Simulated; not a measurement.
Species: NO, charge 0, multiplicity 2. 
Structure (B3LYP-D3(BJ)/def2-TZVP minimum search):
```
N
O 1 1.1449
```
Charge 0, spin multiplicity 2.

Basis-set convergence of Hartree-Fock and CCSD(T) correlation energies (hartree) with the program. Cores are frozen in the correlated levels unless marked. UHF or UKS for open shells. Spin-orbit coupling is left out. No relativistic terms.

```csv
basis,functions,E(HF),"E(corr, CCSD(T))"
cc-pVDZ,28,-129.26108,-0.33650
cc-pVTZ,60,-129.29743,-0.41925
cc-pVQZ,110,-129.30715,-0.44720
cc-pV5Z,182,-129.30949,-0.45728
```

Extrapolating the two largest sets (X = 4 and 5) as X^-3: E(corr) = (125·(-0.45728) - 64·(-0.44720))/61 = -0.4679 Eh, an estimate of the basis-set limit. The largest set recovers 97.7 % of it, the smallest 71.9 %.
